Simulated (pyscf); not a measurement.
**Concerted two-bond exchange: `[SiH2][Cl]` [doublet] + `[ClH]` → `[Cl][SiH2][Cl]` + `[H]` [doublet]**

Gas phase, doublet surface, charge 0. Bonds broken: Si1–H3, H4–Cl6. Bonds formed: Si1–H4, Si1–Cl6. Optimised with ωB97X-D3(BJ)/def2-SVP in PySCF. MP2 and CC: frozen core, UHF for open shells. ΔMP2 is the change of the MP2 total energy from the triple- to the quadruple-zeta basis.

Transition state (Å):

```xyz
6

Si    -1.1248    -0.4604     0.0729
Cl    -0.8386     0.2826     1.9689
H     -1.7994    -1.7848     0.3676
H     -2.5096    -0.2281    -0.7494
H      0.1279    -0.8056    -0.6306
Cl    -1.4420     1.5158    -0.9815
```

One imaginary mode, 289i cm⁻¹; descent along it reached the two sides named.

| bond | change | reactant side (Å) | saddle | product side |
|---|---|---|---|---|
| Si1–H3 | breaks | 1.490 | 1.515 | 3.6 |
| H4–Cl6 | breaks | 1.294 | 2.058 | 2.9 |
| Si1–H4 | forms | 2.6 | 1.627 | 1.479 |
| Si1–Cl6 | forms | 3.9 | 2.262 | 2.052 |

Electronic energies relative to the separated reactants (eV):

```json
[
 {"level": "ωB97X-D3(BJ)/def2-TZVP", "barrier": "0.34", "reaction energy": "-0.41", "reverse barrier": "0.75"},
 {"level": "PBE/def2-TZVP", "barrier": "0.25", "reaction energy": "-0.17", "reverse barrier": "0.41"},
 {"level": "r²SCAN/def2-TZVP", "barrier": "0.25", "reaction energy": "-0.20", "reverse barrier": "0.45"},
 {"level": "B3LYP-D3(BJ)/def2-TZVP", "barrier": "0.36", "reaction energy": "-0.16", "reverse barrier": "0.52"},
 {"level": "PBE0-D3(BJ)/def2-TZVP", "barrier": "0.32", "reaction energy": "-0.27", "reverse barrier": "0.59"},
 {"level": "M06-2X/def2-TZVP", "barrier": "0.49", "reaction energy": "-0.27", "reverse barrier": "0.77"},
 {"level": "ωB97M-D3(BJ)/def2-TZVP", "barrier": "0.45", "reaction energy": "-0.31", "reverse barrier": "0.76"},
 {"level": "HF/def2-TZVP", "barrier": "1.16", "reaction energy": "-0.38", "reverse barrier": "1.54"},
 {"level": "MP2/def2-QZVPP", "barrier": "0.56", "reaction energy": "-0.45", "reverse barrier": "1.01"},
 {"level": "CCSD/def2-TZVPP", "barrier": "0.73", "reaction energy": "-0.16", "reverse barrier": "0.88"},
 {"level": "CCSD(T)/def2-TZVPP", "barrier": "0.63", "reaction energy": "-0.20", "reverse barrier": "0.82"},
 {"level": "CCSD(T)/def2-TZVPP + ΔMP2(QZVPP)", "barrier": "0.57", "reaction energy": "-0.23", "reverse barrier": "0.80"}
]
```

With CCSD(T)/def2-TZVPP + ΔMP2(QZVPP) energies and thermal terms (ideal gas, 1 atm, RRHO with modes under 100 cm⁻¹ raised to 100, one conformer, R ln 2 for rigid chiral ones), in eV:

| T (K) | ΔH‡ | ΔG‡ | ΔH | ΔG |
|---|---|---|---|---|
| 298 | 0.53 | 0.95 | -0.31 | -0.17 |
| 600 | 0.53 | 1.38 | -0.28 | -0.03 |
| 900 | 0.54 | 1.81 | -0.24 | +0.09 |
| 1200 | 0.56 | 2.23 | -0.20 | +0.20 |

This saddle need not be the only or the lowest one between these sides. The CCSD(T) − MP2 part came from the unnamed code, without density fitting, on the same reference.
